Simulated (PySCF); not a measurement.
# How exact exchange moves a shielding

Molecule: `C1(=C)CC(C)C1`, C6H10.

Geometry:
```
atom   x (Å)   y (Å)   z (Å)
  C1   2.599   0.133   0.189
  C2   1.272   0.041   0.200
  C3   0.202   0.182  -0.859
  C4  -0.832   0.392   0.278
  C5  -2.141  -0.361   0.203
  C6   0.236  -0.093   1.293
  H7   3.177   0.056   1.114
  H8   3.150   0.293  -0.742
  H9   0.326   0.987  -1.601
 H10   0.026  -0.763  -1.403
 H11  -1.020   1.469   0.419
 H12  -1.965  -1.440   0.062
 H13  -2.760  -0.011  -0.638
 H14  -2.730  -0.237   1.126
 H15   0.073  -1.146   1.585
 H16   0.387   0.499   2.209
```

GIAO shieldings (ppm, equivalent atoms averaged) in PySCF on the PBE0-D3(BJ)/def2-SVP geometry, basis pcSseg-1, gas phase, non-relativistic:

| functional | exact exchange (%) | σ(C3/C6) |
| --- | --- | --- |
| BLYP | 0 | 131.9 |
| BP86 | 0 | 136.8 |
| PBE | 0 | 137.2 |
| B3LYP | 20 | 137.0 |
| PBE0 | 25 | 143.4 |
| mPW1PW91 | 25 | 142.3 |
| HF | 100 | 154.9 |

Q: Fit each shielding as a line in the percentage of exact exchange.

A: σ(C3/C6) = 135.7 + 0.20 x (rms 2.3 ppm). The functionals also differ in their semilocal parts, which the line can't hold; Hartree–Fock has no correlation at all.

Q: What does the line predict for BHandHLYP (50 %), and what does the run give?

A: σ(C3/C6): 145.7 predicted, 144.1 computed ppm.

Run times: 8 timed runs behind this (inputs of 16 atoms) took 4.7 to 20 s of wall time each (median 15 s), on one thread of Arm Neoverse V1 or Arm Neoverse V2 (where recorded). Of these: HF/pcSseg-1 NMR shielding, 4.7 s; mPW1PW91/pcSseg-1 NMR shielding, 14 s; BP86/pcSseg-1 NMR shielding, 17 s; PBE0/pcSseg-1 NMR shielding, 20 s. Each time covers all that its run computed. Some hosts were shared with other jobs.
